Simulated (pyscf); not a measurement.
## Concerted two-bond exchange: H₃C–CH(F)–F + methyl (CH₃•) -> H₃C–C•(CH₃)–F + hydrogen fluoride (HF)

Gas phase, doublet surface, charge 0. Bonds broken: C2–F3, C2–H8. Bonds formed: C2–C9, F3–H8. Optimised with ωB97X-D3(BJ)/def2-SVP in PySCF.

Transition state (Å):

```xyz
12

C      1.0419     0.4340     1.2881
C      0.0913    -0.2224     0.3177
F     -0.2583    -1.5670     1.3572
F      0.6806    -0.9169    -0.6704
H      1.6714    -0.3571     1.7153
H      1.6741     1.1909     0.8018
H      0.4702     0.9043     2.0994
H     -1.0125    -0.2861     0.3841
C     -0.4244     1.2628    -0.7244
H     -1.1337     0.8750    -1.4645
H      0.5281     1.5757    -1.1676
H     -0.8625     1.9983    -0.0393
```

One imaginary mode, 1113i cm⁻¹; descent along it reached the two sides named, in the forms told below.

```tsv
bond	change	reactant side (Å)	saddle	product side
C2–F3	breaks	1.359	1.735	2.8
C2–H8	breaks	1.104	1.108	1.980
C2–C9	forms	3.8	1.886	1.491
F3–H8	forms	1.999	1.777	0.936
```

Electronic energies relative to the separated reactants (kJ/mol):

```csv
level,barrier,reaction energy,reverse barrier
ωB97X-D3(BJ)/def2-TZVP,219.7,-34.2,253.9
PBE/def2-TZVP,174.5,-39.1,213.6
r²SCAN/def2-TZVP,196.4,-28.1,224.5
B3LYP-D3(BJ)/def2-TZVP,204.7,-33.1,237.8
PBE0-D3(BJ)/def2-TZVP,207.4,-38.9,246.3
M06-2X/def2-TZVP,228.2,-30.9,259.1
ωB97M-D3(BJ)/def2-TZVP,219.3,-31.5,250.8
HF/def2-TZVP,341.8,-4.5,346.4
```

With ωB97M-D3(BJ)/def2-TZVP energies and thermal terms (ideal gas, 1 atm, RRHO with modes under 100 cm⁻¹ raised to 100, one conformer, R ln 2 for rigid chiral ones), in kJ/mol:

| T (K) | ΔH‡ | ΔG‡ | ΔH | ΔG |
|---|---|---|---|---|
| 298 | 223.1 | 264.8 | -28.1 | -29.0 |
| 600 | 223.9 | 306.8 | -26.7 | -30.4 |
| 900 | 226.0 | 347.8 | -25.4 | -32.5 |
| 1200 | 228.4 | 388.1 | -24.2 | -35.1 |

On the product side the descent ends in a complex (not fully relaxed), 22.4 kJ/mol under the separated species and 276.3 kJ/mol under the saddle at ωB97X-D3(BJ)/def2-TZVP. This is the saddle that the search found; another between the same sides may lie lower.
